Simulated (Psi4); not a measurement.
# C2H6O2 (ethylene glycol) at B3LYP/6-31G(d) (spherical functions)

What is the vertical singlet–triplet gap of C2H6O2 (ethylene glycol) at B3LYP/6-31G* (spherical functions)? 

The calculation is run with Psi4 1.11.

3 further runs of the same task are left out: 2 that didn't finish, 1 set aside as unsound or not needed.

## 1. Starting point

C2H6O2 has 10 atoms, charge 0, and is taken as a singlet. As SMILES, `OCCO`. The coordinates come from a PBE0-D4/def2-TZVP relaxation. This is one conformer, not always the lowest.

Bond lengths: O1–C2 1.405 Å, C2–C3 1.511 Å, C3–O4 1.418 Å, O1–H5 0.964 Å, C2–H6 1.103 Å, C2–H7 1.094 Å, C3–H8 1.098 Å, C3–H9 1.092 Å, O4–H10 0.961 Å. Some angles: O1–C2–C3 111.3°, C2–C3–O4 110.8°, O1–C2–H6 110.9°, O1–C2–H7 107.6°, C3–C2–H6 109.4°, C3–C2–H7 110.1°, C2–O1–H5 106.3°, C2–C3–H8 110.6°, C2–C3–H9 109.7°, O4–C3–H8 111.6°.

## 2. Energy and forces at B3LYP/6-31G(d) (spherical functions)

input.inp

```
memory 2.2 GB

molecule mol {
  O      1.594740     0.477540    -0.358550
  C      0.467310     0.567480     0.474870
  C     -0.466910    -0.601430     0.262960
  O     -0.861020    -0.691060    -1.096370
  H      1.272180     0.189190    -1.220010
  H     -0.078840     1.509510     0.299070
  H      0.820990     0.583590     1.509640
  H     -1.334450    -0.528250     0.931350
  H      0.055390    -1.535640     0.481230
  H     -1.469390     0.029060    -1.284180
  units angstrom
  symmetry c1
  no_reorient
  no_com
}

set {
  basis 6-31G*
  reference rks
  puream true
  e_convergence 1e-09
  d_convergence 1e-08
  scf_type pk
  dft_radial_points 99
  dft_spherical_points 590
}

e_tot = gradient("b3lyp")
```

Launch:

```bash
$ psi4 -n 1 input.inp input.out
```

input.out:

```text
[...]
  Running in c1 symmetry.
[...]
  Nuclear repulsion =  133.970475283770668
[...]
  Multiplicity = 1
[...]
  Nalpha       = 17
  Nbeta        = 17
[...]
    Number of basis functions: 68
[...]
   @RKS iter   1:  -229.96994008972598   -2.51960e-01   1.14396e-02 DIIS/ADIIS
[...]
   @RKS iter  11:  -230.23647124590266   -5.40012e-13   8.28365e-09 DIIS
[...]
    Orbital Energies [Eh]
    ---------------------
    Doubly Occupied:
       1A    -19.151565     2A    -19.128043     3A    -10.227570
       4A    -10.221309     5A     -1.039489     6A     -1.008730
       7A     -0.738690     8A     -0.629601     9A     -0.522500
      10A     -0.497380    11A     -0.463964    12A     -0.439174
      13A     -0.400006    14A     -0.342843    15A     -0.332776
      16A     -0.290234    17A     -0.258302
[...]
  @RKS Final Energy:  -230.23647124590266
   => Energetics <=
    Nuclear Repulsion Energy =            133.9704752837706678
    One-Electron Energy =                -579.3968452897938732
    Two-Electron Energy =                 239.7403442753470131
    DFT Exchange-Correlation Energy =     -24.5504455152264747
    Empirical Dispersion Energy =           0.0000000000000000
    VV10 Nonlocal Energy =                  0.0000000000000000
    Total Energy =                       -230.2364712459026634
[...]
 Multipole Moments:
 ------------------------------------------------------------------------------------
     Multipole            Electronic (a.u.)      Nuclear  (a.u.)        Total (a.u.)
 ------------------------------------------------------------------------------------
 L = 1.  Multiply by 2.5417464519 to convert [e a0] to [Debye]
 Dipole X            :        -10.5670613            9.7094884           -0.8575729
 Dipole Y            :          3.4053280           -3.1452602            0.2600678
 Dipole Z            :         12.4306352          -12.2743003            0.1563349
 Magnitude           :                                                    0.9096742
[...]
  -Total Gradient:
     Atom            X                  Y                   Z
    ------   -----------------  -----------------  -----------------
       1       -0.009477260016    -0.001705466380    -0.003737297733
       2       -0.000821765207    -0.003670545620    -0.002262070791
       3        0.002924690646     0.002714938369    -0.004341554120
       4       -0.004569652003     0.008056476219     0.006038212885
       5        0.004018194536     0.002399605564     0.006964774281
       6        0.001970983013    -0.002134757074    -0.000366878738
       7       -0.000917762245    -0.000646942324    -0.001733106527
       8        0.002025223113     0.000522992988    -0.001747591606
       9       -0.000616506720     0.001407032699    -0.000134400790
      10        0.005463501865    -0.006949222473     0.001319929055
[...]
```

It took 17 s on 1 thread of Intel Xeon Platinum 8488C (Sapphire Rapids), shared host; peak memory 1.3 GiB.

## 3. The triplet at the same level

calc.py

```python
import psi4

psi4.set_memory(2200000000)
psi4.set_num_threads(1)
psi4.set_output_file('psi4.out', False)

geom = psi4.geometry("""
0 3
O
C 1 1.404912
C 2 1.511299 1 111.30741
O 3 1.418145 2 110.79803 1 -56.66017
H 1 0.964004 2 106.30485 3 41.90361
H 2 1.102999 1 110.94553 5 -80.17164
H 2 1.093663 6 107.35836 1 117.33749
H 3 1.0976 4 111.60828 5 155.15948
H 3 1.092331 8 108.25637 4 -115.90445
H 4 0.961228 3 108.41045 9 169.09999
units angstrom
symmetry c1
""")

psi4.set_options({
    'basis': '6-31G*',
    'reference': 'uks',
    'puream': True,
    'e_convergence': 1e-09,
    'd_convergence': 1e-08,
    'scf_type': 'pk',
    'dft_radial_points': 99,
    'dft_spherical_points': 590,
    'maxiter': 100,
})

E, wfn = psi4.gradient('B3LYP', return_wfn=True)
psi4.oeprop(wfn, 'QUADRUPOLE', 'DIPOLE', 'LOWDIN_CHARGES', title='B3LYP')
print('gradient / Eh bohr^-1')
print(E.np.round(6))
print(f'energy = {wfn.energy():.10f} Eh')
```

Launch:

```bash
$ python calc.py
```

psi4.out, cut to the lines that bear on the results:

```text
[...]
  Running in c1 symmetry.
[...]
  Nuclear repulsion =  133.970447433193698
[...]
  Multiplicity = 3
[...]
  Nalpha       = 18
  Nbeta        = 16
[...]
    Number of basis functions: 68
[...]
   @UKS iter   1:  -229.69138563605844    2.65933e-02   1.05228e-02 DIIS/ADIIS
[...]
   @UKS iter  19:  -229.96468814561570   -9.37916e-13   4.32725e-09 DIIS
[...]
   @S^2 Observed:                2.004496541E+00
[...]
  @UKS Final Energy:  -229.96468814561570
   => Energetics <=
    Nuclear Repulsion Energy =            133.9704474331936979
    One-Electron Energy =                -577.6704571662187391
    Two-Electron Energy =                 238.1870060648712695
    DFT Exchange-Correlation Energy =     -24.4516844774619635
    Empirical Dispersion Energy =           0.0000000000000000
    VV10 Nonlocal Energy =                  0.0000000000000000
    Total Energy =                       -229.9646881456156962
[...]
  -Total Gradient:
     Atom            X                  Y                   Z
    ------   -----------------  -----------------  -----------------
       1       -0.029605325866    -0.025631455215    -0.010594350913
       2        0.002065337896    -0.035285983052     0.007152813303
       3       -0.020374255542     0.033223909920     0.004151960573
       4       -0.082937326433     0.041995211530     0.041357092753
       5        0.027498955043     0.019897778195     0.011691226400
       6        0.001538820597     0.010368926258    -0.000969802733
       7       -0.007794270072    -0.002162517586     0.005450271486
       8        0.017827445130    -0.004831087409    -0.008733352504
       9        0.000035685335    -0.003115369970     0.001481596096
      10        0.091747586946    -0.034464556502    -0.050987862433
[...]
 Multipole Moments:
[...]
```

Standard output:

```text
gradient / Eh bohr^-1
[[-2.9605e-02 -2.5631e-02 -1.0594e-02]
 [ 2.0650e-03 -3.5286e-02  7.1530e-03]
 [-2.0374e-02  3.3224e-02  4.1520e-03]
 [-8.2937e-02  4.1995e-02  4.1357e-02]
 [ 2.7499e-02  1.9898e-02  1.1691e-02]
 [ 1.5390e-03  1.0369e-02 -9.7000e-04]
 [-7.7940e-03 -2.1630e-03  5.4500e-03]
 [ 1.7827e-02 -4.8310e-03 -8.7330e-03]
 [ 3.6000e-05 -3.1150e-03  1.4820e-03]
 [ 9.1748e-02 -3.4465e-02 -5.0988e-02]]
energy = -229.9646881456 Eh
```

Wall time 37 s (1 thread of Intel Xeon Platinum 8488C (Sapphire Rapids), shared host); peak memory 1.3 GiB.

## 4. Results

Level: B3LYP/6-31G* (spherical functions).

| quantity | value |
| --- | --- |
| singlet: total energy | -230.23647 Eh |
| singlet: dipole moment | 2.31 D |
| singlet: HOMO energy | -7.03 eV |
| singlet: LUMO energy | 1.68 eV |
| singlet: HOMO–LUMO gap | 8.71 eV |
| singlet: largest force on an atom | 0.569 eV/Å |
| triplet: total energy | -229.96469 Eh |
| triplet: dipole moment | 2.06 D |
| triplet: HOMO energy (highest over α and β) | -0.30 eV |
| triplet: ⟨S²⟩ | 2.004 |
| triplet: largest force on an atom | 5.681 eV/Å |
| vertical energy of the triplet above the singlet | 7.396 eV |

In words: At this shape the triplet lies 7.40 eV (171 kcal/mol) above the singlet. The largest force (singlet) is 0.57 eV/Å: the shape isn't a stationary point for this species at this level.
